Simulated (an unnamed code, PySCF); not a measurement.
Pair of molecules: H2O (SMILES O) (first 3 atoms) with CH4O (SMILES CO); geometry from B3LYP-D3(BJ)/def2-TZVP, rigid monomers moved along the line of their centres of mass till O1···H9 is 1.73 Å.
(charge 0, multiplicity 1):
```xyz
9

O      0.145    -0.008    -0.153
H     -0.323    -0.706    -0.624
H     -0.146     0.819    -0.552
C      0.652    -0.241     3.247
O     -0.514    -0.053     2.468
H      1.154    -1.191     3.023
H      0.348    -0.257     4.294
H      1.377     0.571     3.114
H     -0.261    -0.039     1.533
```

Monomers are frozen at their geometry in the pair; levels with a basis set take the counterpoise correction.

Cores are frozen in the correlated methods. CBS: X⁻³ extrapolation of the correlation energy, Hartree–Fock from the larger set.

Codes used: unnamed code (Gaussian orbitals); PySCF for the dispersion terms. Each number belongs to the level named beside it.

PBE/def2-TZVPPD gives -4.23 kcal/mol for the interaction energy.

Task: How do the other levels lie against it? Give each less PBE: PBE-D3(BJ)/def2-TZVPPD, r2SCAN/def2-TZVPPD, PBE0/def2-TZVPPD, wB97M-V/def2-TZVPPD, MP2/CBS(aug-cc-pVDZ, aug-cc-pVTZ), MP2/CBS(aug-cc-pVDZ, aug-cc-pVTZ) + ΔCCSD(T)/aug-cc-pVDZ.

Result: PBE-D3(BJ)/def2-TZVPPD -0.62; r2SCAN/def2-TZVPPD -0.36; PBE0/def2-TZVPPD -0.06; wB97M-V/def2-TZVPPD -0.06; MP2/CBS(aug-cc-pVDZ, aug-cc-pVTZ) 0.01; MP2/CBS(aug-cc-pVDZ, aug-cc-pVTZ) + ΔCCSD(T)/aug-cc-pVDZ 0.13 kcal/mol. 2 of 6 lie above PBE; the widest gap is to PBE-D3(BJ)/def2-TZVPPD.

The unnamed code is a quantum-chemistry and plane-wave program.
